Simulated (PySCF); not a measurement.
One ligand changed at a time: Mo(CO)5L. Isolated molecules, 0 K electronic values unless said otherwise. One relaxed conformer stands for each flexible species; it need not be the lowest. Multiplicities are imposed; where one is given, others were not computed. Strings in code marks are SMILES.

The numbers are results of TPSSh-D3(BJ)/def2-TZVP // BP86-D3(BJ)/def2-SVP (PySCF), not measurements. All candidates: neutral, multiplicity 1. 

* **LUMO**: -1.95 eV
* **HOMO–LUMO gap**: 4.11 eV
* **dipole moment**: 6.09 D

Q: Which member has these values?
A) [Mo(CO)5(CNH)]
B) `C=C`
C) [Mo(CO)5(CNCH3)]
D) `C#N`

A: C, [Mo(CO)5(CNCH3)]. The others give `C#N`: -0.39 eV, 9.10 eV, 3.01 D; [Mo(CO)5(CNH)]: -2.09 eV, 4.18 eV, 4.63 D; `C=C`: -0.40 eV, 6.74 eV, 0.00 D
